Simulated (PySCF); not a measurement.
One of the candidates below gave these computed data.

All candidates are C3H6Cl2.

| technique | computed result |
| --- | --- |
| NMR, other nuclei | isotropic shieldings of nuclei other than C and H, by class: 662 (2 Cl) ppm [GIAO PBE/pcSseg-2] |
| XPS | Cl2p3/2 206.2 (×2), C1s 290.9, C1s 291.5, C1s 293.8, Cl1s 2828.8 (×2) eV [ΔSCF SCAN, pcX-2 on the ionised atom, pcseg-1 elsewhere, spin-free X2C, 2p3/2 from a spin–orbit splitting computed afterwards within the 2p shell] |
| 1H NMR | chemical shifts (computed TMS as zero) by class: 6.59 (1 H), 2.07 (2 H), 1.28 (3 H) ppm [GIAO PBE/pcSseg-2] |
| Rotational structure | rotational constants A, B, C: 3.067, 2.798, 1.735 GHz [PBE0-D3(BJ)/def2-SVP] |
| 13C NMR | chemical shifts (computed TMS as zero) by class: 96.3 (1 C), 41.9 (1 C), 6.8 (1 C) ppm [GIAO PBE/pcSseg-2] |
| Dipole | 2.08 D [PBE/pcSseg-2] |

Gas-phase values; electronic properties from PySCF, density fitting. Levels stand in brackets. Geometry: PBE0-D3(BJ)/def2-SVP, one conformer, isolated molecule. Each NMR value is the plain mean over a class of atoms that symmetry, rotation or inversion makes alike.

**Question.** Which candidate is it?
A. `CC(C)(Cl)Cl`
B. `C[C@@H](Cl)CCl`
C. `ClCCCCl`
D. `CCC(Cl)Cl`

**Answer.** D. It is `CCC(Cl)Cl`. Numbering: `[CH3:1][CH2:2][CH:3]([Cl:4])[Cl:5]`. Its formula, C3H6Cl2, gives 0 degrees of unsaturation, so no ring and no π bond. 3 carbons fall into 3 classes; from least to most shielded: CHCl2 carbon [C3] (96.3 ppm), chain CH2 carbon [C2] (41.9 ppm), methyl carbon [C1] (6.8 ppm). Hydrogen classes from least to most shielded: 1 H on a CHCl2 carbon, C3 (6.59 ppm), 2 H on a chain CH2 carbon, C2 (2.07 ppm), 3 H on a methyl carbon, C1 (1.28 ppm, a mean of values up to 0.7 ppm apart in this geometry). The other shieldings belong to: 662 ppm, alkyl chlorine [Cl4/Cl5]. The core levels belong to: Cl2p3/2 206.2 eV, alkyl chlorine [Cl4/Cl5]; C1s 290.9 eV, methyl carbon [C1]; C1s 291.5 eV, chain CH2 carbon [C2]; C1s 293.8 eV, CHCl2 carbon [C3]; Cl1s 2828.8 eV, alkyl chlorine [Cl4/Cl5]. The optimised geometry has point group Cs and is an asymmetric top. NMR values of atoms bound to several Cl lack the spin–orbit term that these neighbours bring.

The others, at the same levels:
- `ClCCCCl` fails: its computed core binding energies are Cl2p3/2 206.0 (×2), C1s 291.6, C1s 292.5 (×2), Cl1s 2828.6 (×2) eV, rotational constant A is 6.032 GHz (against 3.067 GHz) and smallest rotational constant is 1.350 GHz (against 1.735 GHz).
- `CC(C)(Cl)Cl` fails: it has 2 carbon classes against 3; its computed 13C shifts are 109.0 (1 C), 43.1 (2 C) ppm, core binding energies are Cl2p3/2 206.0 (×2), C1s 291.4 (×2), C1s 293.9, Cl1s 2828.6 (×2) eV and 1H shifts are 2.07 (6 H) ppm.
- `C[C@@H](Cl)CCl` fails: its computed core binding energies are Cl2p3/2 206.0, Cl2p3/2 206.2, C1s 291.2, C1s 292.7, C1s 292.8, Cl1s 2828.6, Cl1s 2828.8 eV, rotational constant A is 6.875 GHz (against 3.067 GHz) and smallest rotational constant is 1.264 GHz (against 1.735 GHz).

Each candidate is one conformer, not necessarily the lowest. The conformers computed, where there is a choice (atom-mapped SMILES and torsion angles):
- `[CH3:1][CH2:2][CH:3]([Cl:4])[Cl:5]`: C1–C2–C3–Cl4 -62°
- `[Cl:1][CH2:2][CH2:3][CH2:4][Cl:5]`: Cl1–C2–C3–C4 63°, C2–C3–C4–Cl5 63°
- `[CH3:1][C@@H:2]([Cl:3])[CH2:4][Cl:5]`: C1–C2–C4–Cl5 65°

Time and hardware: 9 timed runs behind this (inputs of 11 atoms) took 23 to 44 s of wall time each (median 35 s), on one thread of various AMD EPYC, Arm Neoverse and Intel Xeon processors. Among them: PBE0-D3(BJ)/def2-SVP geometry optimisation (3 runs), 23 to 35 s each; PBE/pcSseg-2 NMR shielding (2 runs), 43 to 44 s each. This isn't a like-for-like benchmark. The hosts were shared with other jobs, which can slow a run.
